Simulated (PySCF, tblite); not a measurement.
# SiPH6+: changes of charge, part 2 of 3

tblite 0.8.0 and PySCF 2.14.0. Atoms count from 0. The steps go on from the part before.

### 12 Single point (SiPH₆+): B3LYP-D3(BJ)/ma-def2-TZVP

Geometry: B3LYP-D3(BJ)/def2-SVP, that of another charge or spin state.

What the job is given:

```
{"job": {"kind": "sp", "xc": "B3LYP", "basis": "ma-def2-TZVP", "d3": "d3bj", "grid": 2}, "charge": 1, "multiplicity": 1}
Si    -1.665549    -0.074507    -0.261799
P      1.542878     0.252024     0.362891
H     -2.572104    -0.920489    -1.102352
H     -1.794715     1.361291    -0.648855
H     -1.983002    -0.259064     1.185031
H      1.752696    -1.144715     0.567360
H      2.857947     0.612992     0.813134
H      1.922391     0.208166    -1.012130
```

What it wrote:

```text
coarse grid: 6968 points
cycle   1  E = -634.1266895512  dE = -5.826e-02  |g| = 3.005e-01  |ddm| = 1.761e+00
cycle   2  E = -634.0853990504  dE =  4.129e-02  |g| = 4.202e-01  |ddm| = 8.775e-01
cycle   3  E = -634.1572049095  dE = -7.181e-02  |g| = 1.097e-01  |ddm| = 6.224e-01
cycle   4  E = -634.1618848113  dE = -4.680e-03  |g| = 1.843e-02  |ddm| = 1.539e-01
cycle   5  E = -634.1619646162  dE = -7.980e-05  |g| = 4.597e-03  |ddm| = 1.732e-02
cycle   6  E = -634.1619768108  dE = -1.219e-05  |g| = 9.897e-04  |ddm| = 6.903e-03
cycle   7  E = -634.1619771138  dE = -3.029e-07  |g| = 1.497e-04  |ddm| = 8.781e-04
final grid: 56088 points
cycle   8  E = -634.1566355777  dE = -2.754e-06  |g| = 8.792e-04  |ddm| = 6.512e-03
cycle   9  E = -634.1566356206  dE = -4.290e-08  |g| = 4.355e-04  |ddm| = 5.396e-04
cycle  10  E = -634.1566356355  dE = -1.490e-08  |g| = 8.324e-05  |ddm| = 2.975e-04
cycle  11  E = -634.1566356378  dE = -2.294e-09  |g| = 2.930e-05  |ddm| = 1.336e-04
converged SCF energy = -634.1566356378
```

It took 1.3 s on 1 thread of Intel Xeon 6975P-C, shared host; peak memory 0.47 GiB.

### 13 Single point (SiPH₆ radical, P.[SiH3]): B3LYP-D3(BJ)/ma-def2-TZVP

Geometry: B3LYP-D3(BJ)/def2-SVP.

Settings changed since step 12:

```diff
@@ -1,2 +1,2 @@
-{"job": {"kind": "sp", "xc": "B3LYP", "basis": "ma-def2-TZVP", "d3": "d3bj", "grid": 2}, "charge": 1, "multiplicity": 1}
+{"job": {"kind": "sp", "xc": "B3LYP", "basis": "ma-def2-TZVP", "d3": "d3bj", "grid": 2}, "charge": 0, "multiplicity": 2}
 Si    -1.665549    -0.074507    -0.261799
```

What it wrote:

```text
final grid: 56088 points
cycle   1  E = -634.4261140236  dE = -1.166e-02  |g| = 1.710e-01  |ddm| = 5.448e-01
cycle   2  E = -634.4284538949  dE = -2.340e-03  |g| = 1.727e-01  |ddm| = 4.552e-01
cycle   3  E = -634.4478390524  dE = -1.939e-02  |g| = 9.135e-03  |ddm| = 1.926e-01
cycle   4  E = -634.4479082969  dE = -6.924e-05  |g| = 3.372e-03  |ddm| = 1.595e-02
cycle   5  E = -634.4479185005  dE = -1.020e-05  |g| = 8.345e-04  |ddm| = 4.926e-03
cycle   6  E = -634.4479193865  dE = -8.860e-07  |g| = 1.628e-04  |ddm| = 2.141e-03
cycle   7  E = -634.4479194173  dE = -3.081e-08  |g| = 7.939e-05  |ddm| = 4.193e-04
cycle   8  E = -634.4479194217  dE = -4.327e-09  |g| = 2.060e-05  |ddm| = 1.098e-04
converged SCF energy = -634.4479194217
```

Run time: 4.2 s. Hardware: 1 thread of Intel Xeon 6975P-C, shared host; peak memory 0.48 GiB.

### 14 Single point (SiPH₆+): B3LYP-D3(BJ)/ma-def2-TZVP in acetonitrile

Geometry: B3LYP-D3(BJ)/def2-SVP.

What the job is given:

```
{"job": {"kind": "sp", "xc": "B3LYP", "basis": "ma-def2-TZVP", "d3": "d3bj", "grid": 2, "solvent": "acetonitrile"}, "charge": 1, "multiplicity": 1}
Si    -1.253114     0.128726    -0.033298
P      1.070966    -0.105354     0.017812
H     -1.646146    -0.894443    -1.026339
H     -1.413467     1.535130    -0.462027
H     -1.623169    -0.161964     1.368843
H      1.498622    -1.389360     0.419711
H      1.706046     0.790415     0.905151
H      1.686950     0.114578    -1.233296
```

What it wrote:

```text
final grid: 56088 points
cycle   1  E = -634.3429596865  dE = -1.026e-03  |g| = 1.810e-02  |ddm| = 1.137e-01
cycle   2  E = -634.3430072253  dE = -4.754e-05  |g| = 1.595e-02  |ddm| = 3.657e-02
cycle   3  E = -634.3430797987  dE = -7.257e-05  |g| = 1.412e-03  |ddm| = 1.564e-02
cycle   4  E = -634.3430801039  dE = -3.052e-07  |g| = 2.150e-04  |ddm| = 1.150e-03
cycle   5  E = -634.3430801228  dE = -1.889e-08  |g| = 5.108e-05  |ddm| = 4.454e-04
cycle   6  E = -634.3430801236  dE = -8.100e-10  |g| = 1.327e-05  |ddm| = 6.654e-05
converged SCF energy = -634.3430801236
```

It took 1.4 s on 1 thread of Intel Xeon 6975P-C, shared host; peak memory 0.5 GiB.

### 15 Single point (SiPH6 radical, P.[SiH3]): B3LYP-D3(BJ)/ma-def2-TZVP in acetonitrile

Geometry: B3LYP-D3(BJ)/def2-SVP.

What the job is given:

```
{"job": {"kind": "sp", "xc": "B3LYP", "basis": "ma-def2-TZVP", "d3": "d3bj", "grid": 2, "solvent": "acetonitrile"}, "charge": 0, "multiplicity": 2}
Si    -1.665549    -0.074507    -0.261799
P      1.542878     0.252024     0.362891
H     -2.572104    -0.920489    -1.102352
H     -1.794715     1.361291    -0.648855
H     -1.983002    -0.259064     1.185031
H      1.752696    -1.144715     0.567360
H      2.857947     0.612992     0.813134
H      1.922391     0.208166    -1.012130
```

What it wrote:

```text
final grid: 56088 points
cycle   1  E = -634.4491210704  dE = -1.456e-04  |g| = 3.267e-03  |ddm| = 3.727e-02
cycle   2  E = -634.4491292603  dE = -8.190e-06  |g| = 2.122e-03  |ddm| = 8.520e-03
cycle   3  E = -634.4491320130  dE = -2.753e-06  |g| = 4.052e-04  |ddm| = 2.472e-03
cycle   4  E = -634.4491321380  dE = -1.250e-07  |g| = 1.448e-04  |ddm| = 8.077e-04
cycle   5  E = -634.4491321573  dE = -1.930e-08  |g| = 2.589e-05  |ddm| = 3.298e-04
cycle   6  E = -634.4491321581  dE = -8.085e-10  |g| = 1.087e-05  |ddm| = 6.180e-05
converged SCF energy = -634.4491321581
```

Run time: 2.2 s. Hardware: 1 thread of Intel Xeon 6975P-C, shared host; peak memory 0.5 GiB.

### 16 Single point (SiPH₆+): B3LYP-D3(BJ)/ma-def2-TZVP in dimethylsulfoxide

Geometry: B3LYP-D3(BJ)/def2-SVP.

What the job is given:

```
{"job": {"kind": "sp", "xc": "B3LYP", "basis": "ma-def2-TZVP", "d3": "d3bj", "grid": 2, "solvent": "dimethylsulfoxide"}, "charge": 1, "multiplicity": 1}
Si    -1.253114     0.128726    -0.033298
P      1.070966    -0.105354     0.017812
H     -1.646146    -0.894443    -1.026339
H     -1.413467     1.535130    -0.462027
H     -1.623169    -0.161964     1.368843
H      1.498622    -1.389360     0.419711
H      1.706046     0.790415     0.905151
H      1.686950     0.114578    -1.233296
```

What it wrote:

```text
final grid: 56088 points
cycle   1  E = -634.3436276509  dE = -1.046e-03  |g| = 1.824e-02  |ddm| = 1.146e-01
cycle   2  E = -634.3436761565  dE = -4.851e-05  |g| = 1.605e-02  |ddm| = 3.691e-02
cycle   3  E = -634.3437496043  dE = -7.345e-05  |g| = 1.424e-03  |ddm| = 1.575e-02
cycle   4  E = -634.3437499155  dE = -3.112e-07  |g| = 2.201e-04  |ddm| = 1.173e-03
cycle   5  E = -634.3437499353  dE = -1.984e-08  |g| = 5.237e-05  |ddm| = 4.574e-04
cycle   6  E = -634.3437499362  dE = -8.515e-10  |g| = 1.348e-05  |ddm| = 6.826e-05
converged SCF energy = -634.3437499362
```

Wall time 1.6 s (1 thread of Intel Xeon 6975P-C, shared host); peak memory 0.5 GiB.

### 17 Single point (SiPH₆ radical, P.[SiH3]): B3LYP-D3(BJ)/ma-def2-TZVP in dimethylsulfoxide

Geometry: B3LYP-D3(BJ)/def2-SVP.

What the job is given:

```
{"job": {"kind": "sp", "xc": "B3LYP", "basis": "ma-def2-TZVP", "d3": "d3bj", "grid": 2, "solvent": "dimethylsulfoxide"}, "charge": 0, "multiplicity": 2}
Si    -1.665549    -0.074507    -0.261799
P      1.542878     0.252024     0.362891
H     -2.572104    -0.920489    -1.102352
H     -1.794715     1.361291    -0.648855
H     -1.983002    -0.259064     1.185031
H      1.752696    -1.144715     0.567360
H      2.857947     0.612992     0.813134
H      1.922391     0.208166    -1.012130
```

What it wrote:

```text
final grid: 56088 points
cycle   1  E = -634.4491349514  dE = -1.489e-04  |g| = 3.291e-03  |ddm| = 3.764e-02
cycle   2  E = -634.4491433492  dE = -8.398e-06  |g| = 2.130e-03  |ddm| = 8.646e-03
cycle   3  E = -634.4491461188  dE = -2.770e-06  |g| = 4.106e-04  |ddm| = 2.491e-03
cycle   4  E = -634.4491462482  dE = -1.294e-07  |g| = 1.467e-04  |ddm| = 8.258e-04
cycle   5  E = -634.4491462680  dE = -1.984e-08  |g| = 2.615e-05  |ddm| = 3.354e-04
cycle   6  E = -634.4491462689  dE = -8.272e-10  |g| = 1.100e-05  |ddm| = 6.254e-05
converged SCF energy = -634.4491462689
```

It took 2.3 s on 1 thread of Intel Xeon 6975P-C, shared host; peak memory 0.5 GiB.

### 18 Changes of charge: B3LYP-D3(BJ)/ma-def2-TZVP

This step combines the energies above: geometries from B3LYP-D3(BJ)/def2-SVP, zero-point and thermal terms from B3LYP-D3(BJ)/def2-SVP.

What the job is given:

```
{"job": {"kind": "rx", "dirs": [-1], "geom": {"xc": "B3LYP", "basis": "def2-SVP", "d3": "d3bj", "grid": 1}, "hess": 1, "level": {"xc": "B3LYP", "basis": "ma-def2-TZVP", "d3": "d3bj", "solvents": ["acetonitrile", "dimethylsulfoxide"]}}, "charge": 1, "multiplicity": 1}
Si    -1.253114     0.128726    -0.033298
P      1.070966    -0.105354     0.017812
H     -1.646146    -0.894443    -1.026339
H     -1.413467     1.535130    -0.462027
H     -1.623169    -0.161964     1.368843
H      1.498622    -1.389360     0.419711
H      1.706046     0.790415     0.905151
H      1.686950     0.114578    -1.233296
```

Output (the driver's rows laid out field by field):

```text
ionisation and electron attachment, B3LYP-D3(BJ)/ma-def2-TZVP // B3LYP-D3(BJ)/def2-SVP

row 1
  change                  reduction
  charge                  0
  multiplicity            2
  vertical_ev             4.1101
  vertical_s2             0.752
  formula                 H6PSi
  smiles                  P.[SiH3]
  kept                    no
  pieces                  2
  point_group             Cs
  adiabatic_electronic_ev 5.4719
  adiabatic_ev            5.6157
  free_energy_ev          5.7424
  s2                      0.753
  bonds_moved             0 1 2.336 3.285; 1 6 1.412 1.436; 0 2 1.479 1.498; 1 5 1.412 1.427
  spin_on                 0 Si 0.892
  charge_moved            1 P -0.332; 0 Si -0.263; 6 H -0.088
  vertical_back_ev        7.9262
  relaxation_parent_ev    2.4543
  relaxation_ion_ev       1.3618
  reorganisation_ev       3.8161
  solution                solvent acetonitrile, absolute_potential_v 3.1563, solvation_parent_kj -252.7, solvation_ion_kj -3.18; solvent dimethylsulfoxide, absolute_potential_v 3.1385, solvation_parent_kj -254.46, solvation_ion_kj -3.22
```

It took 2.1 min on 1 thread of Intel Xeon 6975P-C, shared host; peak memory 0.49 GiB.

Energy taken up on oxidation, or given off on reduction (eV; adiabatic with zero-point energy):

| change | product | vertical | adiabatic | free energy | reorganisation | ⟨S²⟩ |
| --- | --- | --- | --- | --- | --- | --- |
| reduction (multiplicity 2) | P.[SiH3] (rearranged) | 4.11 | 5.62 | 5.74 | 3.82 | 0.75 |

On reduction to multiplicity 2 charge changes most on P1 (-0.33 e), Si0 (-0.26 e), H6 (-0.09 e); the spin sits on Si0 (0.89); the bond Si0–P1 goes from 2.336 to 3.285 Å; the absolute potential is 3.16 V in acetonitrile, 3.14 V in dimethylsulfoxide.

### 19 Single point (SiPH₆+): HSE06/ma-def2-TZVP

Geometry: B3LYP-D3(BJ)/def2-SVP.

What the job is given:

```
{"job": {"kind": "sp", "xc": "HSE06", "basis": "ma-def2-TZVP", "grid": 2}, "charge": 1, "multiplicity": 1}
Si    -1.253114     0.128726    -0.033298
P      1.070966    -0.105354     0.017812
H     -1.646146    -0.894443    -1.026339
H     -1.413467     1.535130    -0.462027
H     -1.623169    -0.161964     1.368843
H      1.498622    -1.389360     0.419711
H      1.706046     0.790415     0.905151
H      1.686950     0.114578    -1.233296
```

What it wrote:

```text
coarse grid: 6968 points
cycle   1  E = -633.9453583151  dE =  6.325e-02  |g| = 2.155e-01  |ddm| = 1.793e+00
cycle   2  E = -633.9512087334  dE = -5.850e-03  |g| = 1.680e-01  |ddm| = 3.503e-01
cycle   3  E = -633.9582100092  dE = -7.001e-03  |g| = 2.126e-02  |ddm| = 1.642e-01
cycle   4  E = -633.9583365350  dE = -1.265e-04  |g| = 5.363e-03  |ddm| = 2.061e-02
cycle   5  E = -633.9583390056  dE = -2.471e-06  |g| = 5.988e-04  |ddm| = 4.042e-03
final grid: 56088 points
cycle   6  E = -633.9614446343  dE = -1.169e-05  |g| = 5.976e-03  |ddm| = 1.068e-02
cycle   7  E = -633.9614456019  dE = -9.676e-07  |g| = 3.266e-03  |ddm| = 3.962e-03
cycle   8  E = -633.9614467313  dE = -1.129e-06  |g| = 4.605e-04  |ddm| = 2.294e-03
cycle   9  E = -633.9614468031  dE = -7.186e-08  |g| = 3.499e-05  |ddm| = 4.542e-04
cycle  10  E = -633.9614468034  dE = -2.539e-10  |g| = 5.107e-06  |ddm| = 3.065e-05
converged SCF energy = -633.9614468034
```

Run time: 3.1 s. Hardware: 1 thread of Intel Xeon 6975P-C, shared host; peak memory 0.48 GiB.

### 20 Single point (SiPH6 radical): HSE06/ma-def2-TZVP

Geometry: B3LYP-D3(BJ)/def2-SVP, that of another charge or spin state.

Settings changed since step 19:

```diff
@@ -1,2 +1,2 @@
-{"job": {"kind": "sp", "xc": "HSE06", "basis": "ma-def2-TZVP", "grid": 2}, "charge": 1, "multiplicity": 1}
+{"job": {"kind": "sp", "xc": "HSE06", "basis": "ma-def2-TZVP", "grid": 2}, "charge": 0, "multiplicity": 2}
 Si    -1.253114     0.128726    -0.033298
```

What it wrote:

```text
final grid: 56088 points
cycle   1  E = -634.0776787484  dE =  1.151e-02  |g| = 1.982e-01  |ddm| = 3.797e+00
cycle   2  E = -634.0518698090  dE =  2.581e-02  |g| = 2.763e-01  |ddm| = 3.393e+00
cycle   3  E = -634.1109246054  dE = -5.905e-02  |g| = 1.480e-02  |ddm| = 1.476e+00
cycle   4  E = -634.1110674652  dE = -1.429e-04  |g| = 7.008e-03  |ddm| = 1.571e-01
cycle   5  E = -634.1111033098  dE = -3.584e-05  |g| = 1.639e-03  |ddm| = 3.463e-02
cycle   6  E = -634.1111066853  dE = -3.376e-06  |g| = 7.860e-04  |ddm| = 2.123e-02
cycle   7  E = -634.1111076608  dE = -9.755e-07  |g| = 2.867e-04  |ddm| = 8.757e-03
cycle   8  E = -634.1111080078  dE = -3.470e-07  |g| = 1.304e-04  |ddm| = 7.346e-03
cycle   9  E = -634.1111081845  dE = -1.768e-07  |g| = 8.633e-05  |ddm| = 7.421e-03
cycle  10  E = -634.1111082444  dE = -5.981e-08  |g| = 4.648e-05  |ddm| = 6.395e-03
cycle  11  E = -634.1111082731  dE = -2.877e-08  |g| = 2.764e-05  |ddm| = 3.591e-03
cycle  12  E = -634.1111082776  dE = -4.466e-09  |g| = 1.044e-05  |ddm| = 2.032e-03
converged SCF energy = -634.1111082776
```

It took 6.4 s on 1 thread of Intel Xeon 6975P-C, shared host; peak memory 0.48 GiB.

### 21 Single point (SiPH6+): HSE06/ma-def2-TZVP

Geometry: B3LYP-D3(BJ)/def2-SVP, that of another charge or spin state.

What the job is given:

```
{"job": {"kind": "sp", "xc": "HSE06", "basis": "ma-def2-TZVP", "grid": 2}, "charge": 1, "multiplicity": 1}
Si    -1.665549    -0.074507    -0.261799
P      1.542878     0.252024     0.362891
H     -2.572104    -0.920489    -1.102352
H     -1.794715     1.361291    -0.648855
H     -1.983002    -0.259064     1.185031
H      1.752696    -1.144715     0.567360
H      2.857947     0.612992     0.813134
H      1.922391     0.208166    -1.012130
```

What it wrote:

```text
coarse grid: 6968 points
cycle   1  E = -633.8313220408  dE = -4.934e-02  |g| = 2.907e-01  |ddm| = 1.742e+00
cycle   2  E = -633.7772155206  dE =  5.411e-02  |g| = 4.287e-01  |ddm| = 8.890e-01
cycle   3  E = -633.8569336814  dE = -7.972e-02  |g| = 1.228e-01  |ddm| = 6.862e-01
cycle   4  E = -633.8633639838  dE = -6.430e-03  |g| = 1.776e-02  |ddm| = 1.776e-01
cycle   5  E = -633.8634402219  dE = -7.624e-05  |g| = 5.439e-03  |ddm| = 2.092e-02
cycle   6  E = -633.8634594128  dE = -1.919e-05  |g| = 1.119e-03  |ddm| = 8.780e-03
cycle   7  E = -633.8634598218  dE = -4.091e-07  |g| = 1.641e-04  |ddm| = 1.081e-03
final grid: 56088 points
cycle   8  E = -633.8669610550  dE = -1.097e-05  |g| = 5.930e-03  |ddm| = 9.135e-03
cycle   9  E = -633.8669622535  dE = -1.198e-06  |g| = 3.139e-03  |ddm| = 3.798e-03
cycle  10  E = -633.8669630823  dE = -8.288e-07  |g| = 4.897e-04  |ddm| = 2.245e-03
cycle  11  E = -633.8669631703  dE = -8.807e-08  |g| = 1.272e-04  |ddm| = 7.080e-04
cycle  12  E = -633.8669631769  dE = -6.551e-09  |g| = 2.595e-05  |ddm| = 1.992e-04
converged SCF energy = -633.8669631769
```

It took 3.9 s on 1 thread of Intel Xeon 6975P-C, shared host; peak memory 0.47 GiB.

### 22 Single point (SiPH6 radical, P.[SiH3]): HSE06/ma-def2-TZVP

Geometry: B3LYP-D3(BJ)/def2-SVP.

Settings changed since step 21:

```diff
@@ -1,2 +1,2 @@
-{"job": {"kind": "sp", "xc": "HSE06", "basis": "ma-def2-TZVP", "grid": 2}, "charge": 1, "multiplicity": 1}
+{"job": {"kind": "sp", "xc": "HSE06", "basis": "ma-def2-TZVP", "grid": 2}, "charge": 0, "multiplicity": 2}
 Si    -1.665549    -0.074507    -0.261799
```

What it wrote:

```text
final grid: 56088 points
cycle   1  E = -634.1364646593  dE = -1.076e-02  |g| = 1.712e-01  |ddm| = 5.417e-01
cycle   2  E = -634.1371816659  dE = -7.170e-04  |g| = 1.785e-01  |ddm| = 4.673e-01
cycle   3  E = -634.1591697920  dE = -2.199e-02  |g| = 1.045e-02  |ddm| = 2.017e-01
cycle   4  E = -634.1592535292  dE = -8.374e-05  |g| = 3.661e-03  |ddm| = 1.645e-02
cycle   5  E = -634.1592649195  dE = -1.139e-05  |g| = 7.964e-04  |ddm| = 5.008e-03
cycle   6  E = -634.1592656496  dE = -7.302e-07  |g| = 1.832e-04  |ddm| = 1.901e-03
cycle   7  E = -634.1592656695  dE = -1.985e-08  |g| = 1.015e-04  |ddm| = 3.591e-04
cycle   8  E = -634.1592656843  dE = -1.475e-08  |g| = 2.892e-05  |ddm| = 1.347e-04
cycle   9  E = -634.1592656851  dE = -8.408e-10  |g| = 1.256e-05  |ddm| = 5.419e-05
converged SCF energy = -634.1592656851
```

Run time: 4.9 s. Hardware: 1 thread of Intel Xeon 6975P-C, shared host; peak memory 0.47 GiB.

### 23 Single point (SiPH₆+): HSE06/ma-def2-TZVP in water

Geometry: B3LYP-D3(BJ)/def2-SVP.

What the job is given:

```
{"job": {"kind": "sp", "xc": "HSE06", "basis": "ma-def2-TZVP", "grid": 2, "solvent": "water"}, "charge": 1, "multiplicity": 1}
Si    -1.253114     0.128726    -0.033298
P      1.070966    -0.105354     0.017812
H     -1.646146    -0.894443    -1.026339
H     -1.413467     1.535130    -0.462027
H     -1.623169    -0.161964     1.368843
H      1.498622    -1.389360     0.419711
H      1.706046     0.790415     0.905151
H      1.686950     0.114578    -1.233296
```

What it wrote:

```text
final grid: 56088 points
cycle   1  E = -634.0586627368  dE = -1.040e-03  |g| = 1.872e-02  |ddm| = 1.147e-01
cycle   2  E = -634.0587125798  dE = -4.984e-05  |g| = 1.655e-02  |ddm| = 3.692e-02
cycle   3  E = -634.0587947486  dE = -8.217e-05  |g| = 1.497e-03  |ddm| = 1.651e-02
cycle   4  E = -634.0587951219  dE = -3.734e-07  |g| = 2.035e-04  |ddm| = 1.099e-03
cycle   5  E = -634.0587951654  dE = -4.349e-08  |g| = 3.693e-05  |ddm| = 3.542e-04
cycle   6  E = -634.0587951659  dE = -4.541e-10  |g| = 1.077e-05  |ddm| = 4.670e-05
converged SCF energy = -634.0587951659
```

Run time: 1.8 s. Hardware: 1 thread of Intel Xeon 6975P-C, shared host; peak memory 0.52 GiB.

### 24 Single point (SiPH₆ radical, P.[SiH3]): HSE06/ma-def2-TZVP in water

Geometry: B3LYP-D3(BJ)/def2-SVP.

What the job is given:

```
{"job": {"kind": "sp", "xc": "HSE06", "basis": "ma-def2-TZVP", "grid": 2, "solvent": "water"}, "charge": 0, "multiplicity": 2}
Si    -1.665549    -0.074507    -0.261799
P      1.542878     0.252024     0.362891
H     -2.572104    -0.920489    -1.102352
H     -1.794715     1.361291    -0.648855
H     -1.983002    -0.259064     1.185031
H      1.752696    -1.144715     0.567360
H      2.857947     0.612992     0.813134
H      1.922391     0.208166    -1.012130
```

What it wrote:

```text
final grid: 56088 points
cycle   1  E = -634.1605961081  dE = -1.684e-04  |g| = 4.259e-03  |ddm| = 4.131e-02
cycle   2  E = -634.1606060548  dE = -9.947e-06  |g| = 3.130e-03  |ddm| = 1.014e-02
cycle   3  E = -634.1606121856  dE = -6.131e-06  |g| = 4.472e-04  |ddm| = 3.569e-03
cycle   4  E = -634.1606123047  dE = -1.192e-07  |g| = 1.471e-04  |ddm| = 7.745e-04
cycle   5  E = -634.1606123364  dE = -3.164e-08  |g| = 3.331e-05  |ddm| = 2.900e-04
cycle   6  E = -634.1606123475  dE = -1.111e-08  |g| = 1.196e-05  |ddm| = 6.336e-05
cycle   7  E = -634.1606123533  dE = -5.840e-09  |g| = 2.939e-06  |ddm| = 2.096e-05
converged SCF energy = -634.1606123533
```

Wall time 3 s (1 thread of Intel Xeon 6975P-C, shared host); peak memory 0.51 GiB.

### 25 Changes of charge: HSE06/ma-def2-TZVP

This step combines the energies above: geometries from B3LYP-D3(BJ)/def2-SVP, zero-point and thermal terms from B3LYP-D3(BJ)/def2-SVP.

What the job is given:

```
{"job": {"kind": "rx", "dirs": [-1], "geom": {"xc": "B3LYP", "basis": "def2-SVP", "d3": "d3bj", "grid": 1}, "hess": 1, "level": {"xc": "HSE06", "basis": "ma-def2-TZVP", "solvents": ["water"]}}, "charge": 1, "multiplicity": 1}
Si    -1.253114     0.128726    -0.033298
P      1.070966    -0.105354     0.017812
H     -1.646146    -0.894443    -1.026339
H     -1.413467     1.535130    -0.462027
H     -1.623169    -0.161964     1.368843
H      1.498622    -1.389360     0.419711
H      1.706046     0.790415     0.905151
H      1.686950     0.114578    -1.233296
```

Output (the driver's rows laid out field by field):

```text
ionisation and electron attachment, HSE06/ma-def2-TZVP // B3LYP-D3(BJ)/def2-SVP

row 1
  change                  reduction
  charge                  0
  multiplicity            2
  vertical_ev             4.0725
  vertical_s2             0.753
  formula                 H6PSi
  smiles                  P.[SiH3]
  kept                    no
  pieces                  2
  point_group             Cs
  adiabatic_electronic_ev 5.3829
  adiabatic_ev            5.5267
  free_energy_ev          5.6534
  s2                      0.754
  bonds_moved             0 1 2.336 3.285; 1 6 1.412 1.436; 0 2 1.479 1.498; 1 5 1.412 1.427
  spin_on                 0 Si 0.914
  charge_moved            1 P -0.336; 0 Si -0.258; 6 H -0.088
  vertical_back_ev        7.954
  relaxation_parent_ev    2.571
  relaxation_ion_ev       1.3104
  reorganisation_ev       3.8814
  solution                solvent water, absolute_potential_v 3.0411, solvation_parent_kj -255.59, solvation_ion_kj -3.54
```

Run time: 23 s. Hardware: 1 thread of Intel Xeon 6975P-C, shared host; peak memory 0.5 GiB.

Energy taken up on oxidation, or given off on reduction (eV; adiabatic with zero-point energy):

```
                    change                product  vertical  adiabatic  free energy  reorganisation  ⟨S²⟩
reduction (multiplicity 2)  P.[SiH3] (rearranged)      4.07       5.53         5.65            3.88  0.75
```

On reduction to multiplicity 2 charge changes most on P1 (-0.34 e), Si0 (-0.26 e), H6 (-0.09 e); the spin sits on Si0 (0.91); the bond Si0–P1 goes from 2.336 to 3.285 Å; the absolute potential is 3.04 V in water.

(Part 2 of 3 ends here.)
